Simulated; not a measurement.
## CHOSi, quartet in cc-pVDZ: errors against UCCSDT(Q)

Geometry: that of the CHOSi, doublet, kept fixed. The doublet lies 3.5 eV lower here.

```xyz
4

O     0.0000   -0.6689    0.8423
C     0.0000    0.6605    0.7702
Si    0.0000    0.0530   -0.8690
H     0.0000    1.2700    1.6680
```

Basis cc-pVDZ. Only valence electrons are correlated (noble-gas cores frozen), which leaves 15 electrons in 44 orbitals. R marks a restricted (for open shells ROHF) determinant, U an unrestricted one.

Full CI isn't at hand for all of this; UCCSDT(Q) serves as the reference, and is uncertain by about the last step of the cluster series. The frozen core follows each run's orbitals, which can shift R against U totals by a few meV.

For open shells CISD is restricted-active-space CI with the open shells as a complete middle space.

The UHF ⟨S²⟩ is 3.821. The T1 diagnostic (RCCSD) is 0.0562. The largest doubles amplitude (RCCSD) is 0.055. The T1 diagnostic (UCCSD) is 0.0327.

```tsv
level	E − E(UCCSDT(Q)) (kcal/mol)	share of correlation (%)	wall time
RHF	256.12	0.00	–
UHF	247.29	3.45	–
RMP2	24.08	90.60	–
UMP2	25.73	89.95	–
CISD	36.27	85.84	16 s
RCCSD	11.14	95.65	–
UCCSD	10.72	95.82	–
RCCSD(T)	1.59	99.38	14 s
UCCSD(T)	1.72	99.33	12 s
BCCD(T)	1.69	99.34	9.5 s
RCCSDT	0.99	99.61	–
UCCSDT	0.98	99.62	–
RCCSDT(Q)	0.22	99.91	84 s
```

The correlation energy at UCCSDT(Q), counted from RHF, is -11.106 eV. That run took 71 s on 1 thread of Arm Neoverse V2, shared host.

Times hold each run's SCF and search for its determinant on a shared host, so for small cases they say little of a method's own cost; they ran on 1 thread of Arm Neoverse V2.
